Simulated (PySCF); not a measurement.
# CCSDTQ/STO-6G run of SiH3F (SiFH3)

What is the energy change on altering one bond length of SiH3F (SiFH3) at CCSDTQ/STO-6G? Input form: a Python script.

The calculation is run with PySCF 2.14.0.

10 further runs of the same task are left out: 1 that didn't finish, 9 set aside as unsound or not needed.

### Step 1. The system as given

The species is SiH3F (5 atoms), meant as a singlet with charge 0. As SMILES, `[H][Si]([H])([H])F`. The shape is that of a GFN2-xTB optimisation.

Bond lengths: Si1–F2 1.606 Å, Si1–H3 1.454 Å, Si1–H4 1.454 Å, Si1–H5 1.454 Å. Angles: F2–Si1–H3 105.1°, F2–Si1–H4 105.2°, F2–Si1–H5 105.1°, H3–Si1–H4 113.4°, H3–Si1–H5 113.5°, H4–Si1–H5 113.4°.

### Step 2. The energy at CCSDTQ/STO-6G

mol.xyz reads:

```xyz
5
FH3Si
Si    -0.000700     0.001210    -0.093590
F      0.010860    -0.019140     1.511980
H      1.400270     0.011030    -0.482220
H     -0.709280     1.218920    -0.453380
H     -0.701150    -1.212020    -0.482790
```

calc.py reads:

```python
from pyscf import gto, scf, cc

mol = gto.M(
    atom='mol.xyz',
    max_memory=1860,
    basis='sto-6g',
    verbose=4,
    spin=0,
)

myscf = scf.RHF(mol)
myscf.conv_tol = 1e-10
myscf.kernel()
if not myscf.converged:
    myscf = myscf.newton().run(myscf.mo_coeff, myscf.mo_occ)

mycc = cc.CCSDTQ(myscf, frozen=6)
mycc.kernel()
e_tot = mycc.e_tot
print('E = %.10f Eh' % e_tot)
```

Started as:

```
OMP_NUM_THREADS=1 python calc.py
```

Output:

```text
PySCF version 2.14.0

[INPUT] num. atoms = 5
[INPUT] num. electrons = 26
[INPUT] charge = 0
[INPUT] spin (= nelec alpha-beta = 2S) = 0
[INPUT] symmetry False subgroup None
[INPUT] Mole.unit = angstrom
[INPUT] Symbol           X                Y                Z      unit          X                Y                Z       unit  Magmom
[INPUT]  1 Si    -0.000700000000   0.001210000000  -0.093590000000 AA   -0.001322808287   0.002286568611  -0.176859467998 Bohr   0.0
[INPUT]  2 F      0.010860000000  -0.019140000000   1.511980000000 AA    0.020522425713  -0.036169358024   2.857228105820 Bohr   0.0
[INPUT]  3 H      1.400270000000   0.011030000000  -0.482220000000 AA    2.646126800445   0.020843679154  -0.911263731788 Bohr   0.0
[INPUT]  4 H     -0.709280000000   1.218920000000  -0.453380000000 AA   -1.340344945632   2.303424967755  -0.856764030355 Bohr   0.0
[INPUT]  5 H     -0.701150000000  -1.212020000000  -0.482790000000 AA   -1.324981472239  -2.290385857495  -0.912340875679 Bohr   0.0

nuclear repulsion = 63.339569047753
number of shells = 11
number of NR pGTOs = 102
number of NR cGTOs = 17
basis = sto-6g
ecp = {}

******** <class 'pyscf.scf.hf.RHF'> ********
method = RHF
initial guess = minao
damping factor = 0
level_shift factor = 0
DIIS = <class 'pyscf.scf.diis.CDIIS'>
diis_start_cycle = 1
diis_space = 8
diis_damp = 0
SCF conv_tol = 1e-10
SCF conv_tol_grad = None
SCF max_cycles = 50
direct_scf = True
direct_scf_tol = 1e-13
Set gradient conv threshold to 1e-05
Initial guess from minao.
init E= -388.247294522221
  HOMO = -0.389290383319594  LUMO = 0.30647800608727  gap/eV = 18.93282
cycle= 1 E= -388.557312822339  delta_E= -0.31  |g|= 0.31  |ddm|=  2.2
  HOMO = -0.282207688341404  LUMO = 0.433946646023048  gap/eV = 19.48755
cycle= 2 E= -388.608220122683  delta_E= -0.0509  |g|= 0.0576  |ddm|= 0.662
  HOMO = -0.382004544293959  LUMO = 0.465524908528574  gap/eV = 23.06245
cycle= 3 E= -388.609889497752  delta_E= -0.00167  |g|= 0.0181  |ddm|= 0.108
  HOMO = -0.387113104238272  LUMO = 0.466739499308396  gap/eV = 23.23451
cycle= 4 E= -388.61014511978  delta_E= -0.000256  |g|= 0.00219  |ddm|= 0.0564
  HOMO = -0.38725356125192  LUMO = 0.466892550162118  gap/eV = 23.24250
cycle= 5 E= -388.610148502597  delta_E= -3.38e-06  |g|= 0.000248  |ddm|= 0.00648
  HOMO = -0.387404943470602  LUMO = 0.466882821085617  gap/eV = 23.24635
cycle= 6 E= -388.610148539237  delta_E= -3.66e-08  |g|= 1.15e-05  |ddm|= 0.000641
  HOMO = -0.387405093740066  LUMO = 0.466882115051335  gap/eV = 23.24634
cycle= 7 E= -388.610148539289  delta_E= -5.24e-11  |g|= 9.27e-07  |ddm|= 2.03e-05
  HOMO = -0.387405349154325  LUMO = 0.466882316496295  gap/eV = 23.24635
Extra cycle  E= -388.61014853929  delta_E= -3.41e-13  |g|= 1.93e-07  |ddm|= 1.87e-06
converged SCF energy = -388.61014853929

******** <class 'pyscf.cc.rccsdtq.RCCSDTQ'> ********
RCCSDTQ nocc = 7, nmo = 11
Allocating only the i<=j<=k<=l part of the T4 amplitude in memory
frozen orbitals 6
max_cycle = 50
conv_tol = 1e-07
conv_tol_normt = 1e-06
diis with the T4 amplitude
diis_space = 6
diis_start_cycle = 0
diis_start_energy_diff = 1e+09
einsum_backend: numpy
_make_eris_incore_RCCSDTQ
blksize  4
Approximate memory usage estimate
    T4 memory                 420 KB
    R4 memory                 420 KB
    Symmetrized T4 memory     336 KB
    ERIs memory               114 KB
    T1-ERIs memory            114 KB
    Intermediates memory      196 KB
Init t2, MP2 energy = -388.663989765454  E_corr(MP2) -0.053841226164
Init E_corr(RCCSDTQ) = -0.0538412261638998
cycle =  1  E_corr(RCCSDTQ) = -0.067194196478  dE = -1.335297031457e-02  norm(d tamps) = 5.61656597e-02
cycle =  2  E_corr(RCCSDTQ) = -0.073937717982  dE = -6.743521503565e-03  norm(d tamps) = 2.30365589e-02
cycle =  3  E_corr(RCCSDTQ) = -0.075421454316  dE = -1.483736333540e-03  norm(d tamps) = 1.21861911e-02
cycle =  4  E_corr(RCCSDTQ) = -0.077265770192  dE = -1.844315876247e-03  norm(d tamps) = 7.01633806e-03
cycle =  5  E_corr(RCCSDTQ) = -0.077328211187  dE = -6.244099551153e-05  norm(d tamps) = 1.62538202e-03
cycle =  6  E_corr(RCCSDTQ) = -0.077345419008  dE = -1.720782092605e-05  norm(d tamps) = 6.25399452e-04
cycle =  7  E_corr(RCCSDTQ) = -0.077348449262  dE = -3.030253693054e-06  norm(d tamps) = 2.04108035e-04
cycle =  8  E_corr(RCCSDTQ) = -0.077349037513  dE = -5.882511316113e-07  norm(d tamps) = 6.95234584e-05
cycle =  9  E_corr(RCCSDTQ) = -0.077347715865  dE =  1.321648523053e-06  norm(d tamps) = 3.58515916e-05
cycle = 10  E_corr(RCCSDTQ) = -0.077347961052  dE = -2.451874688836e-07  norm(d tamps) = 1.61544715e-05
cycle = 11  E_corr(RCCSDTQ) = -0.077348153773  dE = -1.927210224323e-07  norm(d tamps) = 3.52366464e-06
cycle = 12  E_corr(RCCSDTQ) = -0.077348149798  dE =  3.975402854128e-09  norm(d tamps) = 2.03677669e-06
cycle = 13  E_corr(RCCSDTQ) = -0.077348219924  dE = -7.012630068304e-08  norm(d tamps) = 1.00909216e-06
cycle = 14  E_corr(RCCSDTQ) = -0.077348239378  dE = -1.945396344016e-08  norm(d tamps) = 5.97406651e-07
RCCSDTQ converged
E(RCCSDTQ) = -388.6874967786677   E_corr = -0.0773482393779152
E_corr(same-spin) = -0.0042910431320969
E_corr(oppo-spin) = -0.0730571962458183
E = -388.6874967787 Eh
```

It took 6.3 s on 1 thread of Arm Neoverse V1, shared host; peak memory 0.12 GiB.

### Step 3. The distorted shape

calc.py reads:

```python
from pyscf import gto, cc

mol = gto.M(
    atom=[
    ('Si', (1.260100, 2.185007, 0.606964)),
    ('F', (1.271660, 2.164657, 2.212534)),
    ('H', (2.661070, 2.194827, 0.218334)),
    ('H', (0.551520, 3.402717, 0.247174)),
    ('H', (-0.701150, -1.212020, -0.482790)),
],
    max_memory=1860,
    basis='sto-6g',
    verbose=3,
    spin=0,
    charge=0,
)

mf = mol.RHF()
mf.conv_tol = 1e-10
mf.kernel()
if not mf.converged:
    mf = mf.newton().run(mf.mo_coeff, mf.mo_occ)

mycc = cc.CCSDTQ(mf, frozen=6)
mycc.kernel()
e_final = mycc.e_tot
print('E(%s) = %.9f' % ('CCSDTQ', e_final))
```

Started as:

```
OMP_NUM_THREADS=1 python calc.py
```

Output:

```text
converged SCF energy = -388.219657649946
_make_eris_incore_RCCSDTQ
RCCSDTQ converged
E(RCCSDTQ) = -388.5082772153949   E_corr = -0.2886195654491743
E_corr(same-spin) = -0.00692322594022651
E_corr(oppo-spin) = -0.281696339508948
E(CCSDTQ) = -388.508277215
```

Wall time 9.9 s (1 thread of Arm Neoverse V1, shared host); peak memory 0.13 GiB.

### Step 4. Results

At CCSDTQ/STO-6G, 6 core orbitals frozen:

```
                                                          quantity          value
                                         first shape: total energy  -388.68750 Eh
                 first shape: dipole moment (Hartree–Fock density)         1.46 D
                  first shape: HOMO energy (Hartree–Fock orbitals)      -10.54 eV
                  first shape: LUMO energy (Hartree–Fock orbitals)       12.70 eV
                first shape: HOMO–LUMO gap (Hartree–Fock orbitals)       23.25 eV
          first shape: correlation energy (6 core orbitals frozen)      -77.3 mEh
                                        first shape: T1 diagnostic          0.008
                                     distorted shape: total energy  -388.50828 Eh
             distorted shape: dipole moment (Hartree–Fock density)         2.39 D
              distorted shape: HOMO energy (Hartree–Fock orbitals)       -3.17 eV
              distorted shape: LUMO energy (Hartree–Fock orbitals)        1.01 eV
            distorted shape: HOMO–LUMO gap (Hartree–Fock orbitals)        4.18 eV
      distorted shape: correlation energy (6 core orbitals frozen)     -288.6 mEh
                                    distorted shape: T1 diagnostic          0.042
energy change with the Si1–H5 bond stretched from 1.454 to 4.071 Å       4.877 eV
```

**Reading.** With the Si1–H5 bond stretched from 1.454 to 4.071 Å the energy rises by 4.88 eV (471 kJ/mol). The first shape isn't relaxed at this level, so the change isn't measured from a minimum. The minimal basis adds a large error of its own.
